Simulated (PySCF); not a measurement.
Choosing a molecule for a target property.

All species are isolated and taken at one optimised geometry (atoms past krypton carry core potentials, spin–orbit coupling is left out). Electronic properties by PySCF.

The conformers computed, where there is a choice (atom-mapped SMILES and torsion angles):
- `[F:1][CH:2]([F:3])[CH2:4][C@H:5]1[CH2:6][SiH2:7]1`: F1–C2–C4–C5 66°, C2–C4–C5–C6 -159°
- `[F:1][CH:2]([F:3])[O:4][c:5]1[cH:6][cH:7][cH:8][cH:9][cH:10]1`: F1–C2–O4–C5 -162°, C2–O4–C5–C6 156°
- `[CH3:1]/[N:2]=[CH:3]\[SiH2:4][C:5]([CH3:6])([CH3:7])[CH3:8]`: N2–C3–Si4–C5 179°, C3–Si4–C5–C6 180°

The conformers of `F[C@@H]1CC[SiH2][C@@H]1F` and `CC(C)[C@@H]1CCN[SiH2]1` aren't listed.

**Question.** Wanted: lowest triplet excitation (Tamm–Dancoff) below 4.3 eV (TDA CAM-B3LYP/def2-SVPD) and lowest singlet excitation below 4 eV (TDDFT CAM-B3LYP/def2-SVPD), at PBE0-D3(BJ)/def2-SVP geometries. Which candidate meets both?
A. `CC(C)[C@@H]1CCN[SiH2]1`
B. `FC(F)C[C@H]1C[SiH2]1`
C. `F[C@H]1[C@H]([SiH2]CC1)F`
D. `CC(C)([SiH2]/C=N\C)C`
E. `c1ccc2c(C(=O)CC2)c1`
F. `FC(F)Oc1ccccc1`
G. `CC#[N]->[Au][SH]`

**Answer.** E. Computed values:
```
                 species  lowest triplet excitation (Tamm–Dancoff)  lowest singlet excitation
    CC(C)([SiH2]/C=N\C)C                                   3.34 eV                    4.11 eV
     c1ccc2c(C(=O)CC2)c1                                   3.52 eV                    3.96 eV
          FC(F)Oc1ccccc1                                   4.06 eV                    5.34 eV
        CC#[N]->[Au][SH]                                   4.48 eV                    4.55 eV
    FC(F)C[C@H]1C[SiH2]1                                   5.09 eV                    6.38 eV
  CC(C)[C@@H]1CCN[SiH2]1                                   5.59 eV                    5.86 eV
F[C@H]1[C@H]([SiH2]CC1)F                                   6.89 eV                    7.43 eV
```

**Question.** Wanted: HOMO–LUMO gap below 8.6 eV (CAM-B3LYP/def2-SVPD) and electronic spatial extent ⟨r²⟩ about the centre of nuclear charge below 1620 bohr² (CAM-B3LYP/def2-SVPD), at PBE0-D3(BJ)/def2-SVP geometries. Which candidate meets both?
A. `ClF` (ClF)
B. `O=C1CCC2=CC=CC=C12` (C9H8O)
C. `C/N=C\[SiH2]C(C)(C)C` (C6H15NSi)
D. `FC(F)C[C@H]1C[SiH2]1` (C4H8F2Si)
E. `FC(F)OC1=CC=CC=C1` (C7H6F2O)

**Answer.** B. Computed values:
```csv
species,HOMO–LUMO gap,electronic spatial extent ⟨r²⟩ about the centre of nuclear charge
O=C1CCC2=CC=CC=C12 (C9H8O),8.04 eV,1325 bohr²
C/N=C\[SiH2]C(C)(C)C (C6H15NSi),8.46 eV,1631 bohr²
FC(F)OC1=CC=CC=C1 (C7H6F2O),8.81 eV,1600 bohr²
ClF (ClF),8.91 eV,95 bohr²
FC(F)C[C@H]1C[SiH2]1 (C4H8F2Si),9.29 eV,1118 bohr²
```

**Question.** Wanted: static isotropic polarisability above 107 au (CAM-B3LYP/def2-SVPD) and vertical ionisation energy below 9 eV (ΔSCF CAM-B3LYP/def2-SVPD), at PBE0-D3(BJ)/def2-SVP geometries. Which candidate meets both?
A. `C/N=C\[SiH2]C(C)(C)C` (C6H15NSi)
B. `FC(F)C[C@H]1C[SiH2]1` (C4H8F2Si)
C. `F[C@@H]1CC[SiH2][C@@H]1F` (C4H8F2Si)
D. `FCl` (ClF)
E. `CC#[N]->[Au][SH]` (C2H4AuNS)
F. `O=C1CCc2ccccc21` (C9H8O)

**Answer.** A. Computed values:
```
                            species  static isotropic polarisability  vertical ionisation energy
                          FCl (ClF)                          18.1 au                    13.03 eV
F[C@@H]1CC[SiH2][C@@H]1F (C4H8F2Si)                          72.5 au                    10.38 eV
    FC(F)C[C@H]1C[SiH2]1 (C4H8F2Si)                          76.5 au                     9.06 eV
        CC#[N]->[Au][SH] (C2H4AuNS)                          91.5 au                     7.77 eV
            O=C1CCc2ccccc21 (C9H8O)                         103.3 au                     9.19 eV
    C/N=C\[SiH2]C(C)(C)C (C6H15NSi)                         110.3 au                     8.82 eV
```

**Question.** Wanted: smallest rotational constant above 10 GHz (PBE0-D3(BJ)/def2-SVP) and HOMO energy below -9 eV (CAM-B3LYP/def2-SVPD), at PBE0-D3(BJ)/def2-SVP geometries. Which candidate meets both?
A. `FCl` (ClF)
B. `CC#[N]->[Au][SH]` (C2H4AuNS)
C. `[Cl][Sn][Cl]` (SnCl2)
D. `c1cccc(OC(F)F)c1` (C7H6F2O)
E. `FC(F)C[C@H]1C[SiH2]1` (C4H8F2Si)

**Answer.** A. Computed values:
```
                        species  smallest rotational constant  HOMO energy
     c1cccc(OC(F)F)c1 (C7H6F2O)                     0.656 GHz     -8.42 eV
    CC#[N]->[Au][SH] (C2H4AuNS)                     0.754 GHz     -6.95 eV
FC(F)C[C@H]1C[SiH2]1 (C4H8F2Si)                     1.000 GHz     -8.27 eV
           [Cl][Sn][Cl] (SnCl2)                     1.513 GHz     -9.42 eV
                      FCl (ClF)                    15.196 GHz    -11.15 eV
```

Wall times: PBE0-D3(BJ)/def2-SVP geometry optimisation (5 runs, 2 to 16 atoms), 1.4 s to 2.4 min each; TDDFT CAM-B3LYP/def2-SVPD (9 runs, 2 to 23 atoms), 2.6 s to 9.2 min each. They ran on one thread of Arm Neoverse N1 or Intel Xeon Platinum 8581C (where recorded). The times give a sense of scale, and aren't a controlled comparison. Some hosts were shared with other jobs, which can slow a run.
